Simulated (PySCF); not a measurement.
Protonation sites of cyanoketene

Parent: cyanoketene, `N#CC=C=O` (C3HNO). Coordinates in Å; atoms count from 1 in this order:
```
N     2.2757   -0.6725    0.0246
C     1.2290   -0.1796    0.1163
C    -0.0430    0.4304    0.2318
C    -1.1663   -0.2480    0.0132
O    -2.1513   -0.8148   -0.1691
H    -0.1406    1.4851    0.5069
```

Energies: ωB97X-D3(BJ)/def2-TZVP (PySCF, density fitting, integration grid level 2) on PBE0-D3(BJ)/def2-SVP structures. Thermal corrections: PBE0-D3(BJ)/def2-SVP frequencies, unscaled, ideal gas at 298.15 K and 1 bar, quasi-RRHO entropy.

```
                 site       product  PA / kcal/mol  GB / kcal/mol  gas share  above best in acetone / kcal/mol
N1 (nitrile nitrogen)  [NH+]#CC=C=O          192.1          184.8   > 99.9 %                              0.00
   C3 (alkene carbon)    N#CCC#[O+]          171.6          164.3    < 0.1 %                              7.01
 O5 (carbonyl oxygen)  N#CC=C=[OH+]          135.3          128.1    < 0.1 %                             41.59
```

PA is −ΔH and GB is −ΔG of B + H⁺ → BH⁺ in the gas phase. Shares are Boltzmann weights among the listed products; an error of 10 kJ/mol changes a ratio about 56-fold. Sites whose products fell apart, merged with another or lost in a GFN2-xTB screen aren't listed. Values in solvent are IEF-PCM free energies relative to the most favourable product.

Of the listed sites N1 (nitrile nitrogen) is favoured in the gas phase, 20.5 kcal/mol ahead of C3 in free energy.

In acetone the product from N1 is solvated 53.8 kcal/mol more strongly than the parent (electrostatics only).

Measured values (NIST Chemistry WebBook, evaluated or the median of agreeing entries): proton affinity (−ΔH) 782 kJ/mol (computed 804, difference 21); gas-phase basicity (−ΔG) 751 kJ/mol (computed 773, difference 22). These are compared with the most favourable site that keeps the skeleton.

Caveats: protonation at a multiple bond is drawn as the open cation; a hydrogen-bridged form may lie lower, and the ion may have rearranged by a hydride shift.

Run with `OMP_NUM_THREADS=1 python redox_run.py task.json out` on 1 thread of Arm Neoverse V1, a shared host. Structures, frequencies and single points: 4.2 min of wall time.

Differences come from unrounded values, so a last digit can differ from that of the printed terms.
